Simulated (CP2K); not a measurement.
# [NO2]− (SMILES O=N[O-]) at PM6

Aim: the vertical singlet–triplet gap of [NO2]− at PM6, from 2 runs. Input form: an ASE script.

The results are computed with CP2K 2026.2.

3 further runs of the same task are left out: 1 that didn't finish, 2 set aside as unsound or not needed.

### 1 Starting point

[NO2]−: 3 atoms, total charge -1, spin state singlet. SMILES: `O=N[O-]`. The shape is that of a GFN2-xTB optimisation.

Bond lengths: O1–N2 1.272 Å, N2–O3 1.272 Å. Angles: O1–N2–O3 117.3°.

### 2 Energy and gradient at PM6

calc.py reads:

```python
import numpy as np
from ase import Atoms
from ase.calculators.cp2k import CP2K

atoms = Atoms(['O', 'N', 'O'],
              positions=[(0.332300, 1.015250, 0.295330),
                         (0.330220, -0.248730, 0.154080),
                         (-0.662520, -0.766520, -0.449410)])
atoms.set_cell([17.0, 17.8, 16.7])
atoms.center()
inp = """
&FORCE_EVAL
  METHOD QS
  &DFT
    CHARGE -1
    ! Quickstep
    &QS
      METHOD PM6
      EPS_DEFAULT 1.0E-10
      &SE
        &COULOMB
          CUTOFF [angstrom] 50
          RC_RANGE [angstrom] 0
        &END COULOMB
        &EXCHANGE
          CUTOFF [angstrom] 50
          RC_RANGE [angstrom] 0
        &END EXCHANGE
      &END SE
    &END QS
    &POISSON
      PERIODIC NONE
      POISSON_SOLVER ANALYTIC
    &END POISSON
    ! self-consistent field
    &SCF
      SCF_GUESS ATOMIC
      EPS_SCF 1.0E-07
      MAX_SCF 40
      &OT
        MINIMIZER DIIS
        PRECONDITIONER FULL_SINGLE_INVERSE
      &END OT
      &OUTER_SCF
        EPS_SCF 1.0E-07
        MAX_SCF 8
      &END OUTER_SCF
    &END SCF
    ! extra output
    &PRINT
      &MOMENTS
        PERIODIC F
        REFERENCE COM
        MAX_MOMENT 1
      &END MOMENTS
      &MO_CUBES
        NLUMO 3
        NHOMO -1
        WRITE_CUBE F
      &END MO_CUBES
      &HIRSHFELD OFF
      &END HIRSHFELD
    &END PRINT
  &END DFT
  ! structure
  &SUBSYS
  &END SUBSYS
&END FORCE_EVAL
"""
calculator = CP2K(command="cp2k.psmp -s", label="job", inp=inp, basis_set=None, basis_set_file=None, potential_file=None, pseudo_potential=None, xc=None, cutoff=None, max_scf=None, charge=None, uks=False,
            force_eval_method=None, print_level="LOW", poisson_solver=None, stress_tensor=False)
atoms.calc = calculator
e = atoms.get_potential_energy()
f = atoms.get_forces()
print(f"energy = {e:.6f} eV")
print("forces (eV/angstrom):")
for s, v in zip(atoms.get_chemical_symbols(), f):
    print(f"{s:2s} {v[0]:10.5f} {v[1]:10.5f} {v[2]:10.5f}")
```

Command:

```console
$ OMP_NUM_THREADS=1 python calc.py
```

The log of the run:

```text
energy = -761.528999 eV
forces (eV/angstrom):
O    -0.02804   -2.24355   -0.26410
N    -1.72714    1.29709   -0.80632
O     1.75518    0.94646    1.07043
```

job.out:

```text
CP2K| version string:                                       CP2K version 2026.2
 CP2K| Input file name                                                   job.inp

 GLOBAL| Basis set file name                                           BASIS_SET
 GLOBAL| Potential file name                                           POTENTIAL
 GLOBAL| Coordinate file name                                      __STD_INPUT__
 GLOBAL| Method name                                                        CP2K
 GLOBAL| Project name                                                        job
 GLOBAL| Run type                                                   ENERGY_FORCE
 GLOBAL| FFT library                                                       FFTW3
 GLOBAL| Diagonalization library                                       ScaLAPACK
 GLOBAL| Global print level                                                  LOW
 GLOBAL| Total number of message passing processes                             1
 GLOBAL| Number of threads for this process                                    1
 GLOBAL| CPU model name                                                  UNKNOWN

 GENERATE|  Preliminary Number of Bonds generated:                             0
 GENERATE|  Achieved consistency in connectivity generation.

 *** WARNING in qs_kind_types.F:2264 :: Information provided in the input ***
[... 72 lines left out ...]
  Step     Update method      Time    Convergence         Total energy    Change
[... 17 lines left out ...]
  Heat of formation [kcal/mol]:                               -52.05989254732966
[... 15 lines left out ...]
  Step     Update method      Time    Convergence         Total energy    Change
[... 14 lines left out ...]
  Total energy [eV]:                                         -761.52899933527999
[... 4 lines left out ...]
  outer SCF iter =    2 RMS gradient =   0.90E-07 energy =        -27.9856770001
[... 2 lines left out ...]
 SE_DIPOLE| Dipole type                                             non-periodic
[... 1 line left out ...]
 SE_DIPOLE| Moment [Debye]         -0.53436388       0.40168220      -0.24942520
[... 2 lines left out ...]
 *** WARNING in qs_scf_post_se.F:140 :: Printing of MO cube files not ***
[... 28 lines left out ...]
 -------------------------------------------------------------------------------
```

Wall time 1.6 s (1 thread of Arm Neoverse N1, shared host); peak memory 0.14 GiB.

### 3 The triplet at the same level

job.py reads:

```python
import numpy as np
from ase import Atoms
from ase.calculators.cp2k import CP2K

atoms = Atoms(['O', 'N', 'O'],
              positions=[(0.332300, 1.015250, 0.295330),
                         (0.330220, -0.248730, 0.154080),
                         (-0.662520, -0.766520, -0.449410)])
atoms.set_cell([17.0, 17.8, 16.7])
atoms.center()
inp = """
&FORCE_EVAL
   METHOD Quickstep
   &DFT
      CHARGE -1
      MULTIPLICITY 3
      SPIN_POLARIZED T
      &QS
         METHOD PM6
         EPS_DEFAULT 1.0E-10
         &SE
            &COULOMB
               CUTOFF [angstrom] 50
               RC_RANGE [angstrom] 0
            &END COULOMB
            &EXCHANGE
               CUTOFF [angstrom] 50
               RC_RANGE [angstrom] 0
            &END EXCHANGE
         &END SE
      &END QS
      # cluster boundary conditions
      &POISSON
         PERIODIC NONE
         POISSON_SOLVER ANALYTIC
      &END POISSON
      &SCF
         SCF_GUESS ATOMIC
         EPS_SCF 1.0E-07
         MAX_SCF 150
         &DIAGONALIZATION
            ALGORITHM STANDARD
         &END DIAGONALIZATION
         &MIXING
            METHOD DIRECT_P_MIXING
            ALPHA 0.4
         &END MIXING
      &END SCF
      # extra output
      &PRINT
         &MOMENTS
            PERIODIC F
            REFERENCE COM
            MAX_MOMENT 1
         &END MOMENTS
         &MO ON
            ENERGIES T
            OCCUPATION_NUMBERS T
            NDIGITS 6
            &EACH
               QS_SCF 0
            &END EACH
            ADD_LAST NUMERIC
         &END MO
         &HIRSHFELD OFF
         &END HIRSHFELD
      &END PRINT
   &END DFT
   # structure
   &SUBSYS
   &END SUBSYS
&END FORCE_EVAL
"""
calculator = CP2K(command="cp2k.psmp -s", label="qs", inp=inp, basis_set=None, basis_set_file=None, potential_file=None, pseudo_potential=None, xc=None, cutoff=None, max_scf=None, charge=None, uks=False,
            force_eval_method=None, print_level="LOW", poisson_solver=None, stress_tensor=False)
atoms.calc = calculator
e = atoms.get_potential_energy()
f = atoms.get_forces()
print(f"energy = {e:.6f} eV")
print("forces (eV/angstrom):")
for s, v in zip(atoms.get_chemical_symbols(), f):
    print(f"{s:2s} {v[0]:10.5f} {v[1]:10.5f} {v[2]:10.5f}")
```

Command:

```console
$ OMP_NUM_THREADS=1 python job.py
```

The log of the run:

```text
energy = -760.509144 eV
forces (eV/angstrom):
O     1.59042   -1.51473    0.70697
N    -3.43264    2.58200   -1.60206
O     1.84223   -1.06727    0.89509
```

qs.out:

```text
CP2K| version string:                                       CP2K version 2026.2
 CP2K| Input file name                                                    qs.inp

 GLOBAL| Basis set file name                                           BASIS_SET
 GLOBAL| Potential file name                                           POTENTIAL
 GLOBAL| Coordinate file name                                      __STD_INPUT__
 GLOBAL| Method name                                                        CP2K
 GLOBAL| Project name                                                         qs
 GLOBAL| Run type                                                   ENERGY_FORCE
 GLOBAL| FFT library                                                       FFTW3
 GLOBAL| Diagonalization library                                       ScaLAPACK
 GLOBAL| Global print level                                                  LOW
 GLOBAL| Total number of message passing processes                             1
 GLOBAL| Number of threads for this process                                    1
 GLOBAL| CPU model name                                                  UNKNOWN

 GENERATE|  Preliminary Number of Bonds generated:                             0
 GENERATE|  Achieved consistency in connectivity generation.

 *** WARNING in qs_kind_types.F:2264 :: Information provided in the input ***
[... 2 lines left out ...]
 *** WARNING in qs_kind_types.F:2264 :: Information provided in the input ***
[... 62 lines left out ...]
  Step     Update method      Time    Convergence         Total energy    Change
[... 24 lines left out ...]
  *** SCF run converged in    22 steps ***
[... 6 lines left out ...]
  Total energy [eV]:                                         -760.50914444961859
[... 2 lines left out ...]
  Heat of formation [kcal/mol]:                               -28.54147961875895
[... 23 lines left out ...]
 SE_DIPOLE| Dipole type                                             non-periodic
 SE_DIPOLE| Moment [a.u.]          -0.26084025       0.19623291      -0.12173398
 SE_DIPOLE| Moment [Debye]         -0.66298972       0.49877425      -0.30941689
 SE_DIPOLE| Derivative [a.u.]       0.00000000       0.00000000       0.00000000
[... 27 lines left out ...]
 -------------------------------------------------------------------------------
```

Run time: 1.2 s. Hardware: 1 thread of Arm Neoverse N1, shared host; peak memory 0.14 GiB.

### 4 What came out

Level: PM6.

| quantity | value |
| --- | --- |
| singlet: total energy | -27.98568 Eh |
| singlet: heat of formation | -52.1 kcal/mol |
| triplet: total energy | -27.94820 Eh |
| triplet: HOMO energy (highest over α and β) | -2.10 eV |
| triplet: heat of formation | -28.5 kcal/mol |
| vertical energy of the triplet above the singlet | 1.020 eV |

In words: At this shape the triplet lies 1.02 eV (98 kJ/mol) above the singlet.
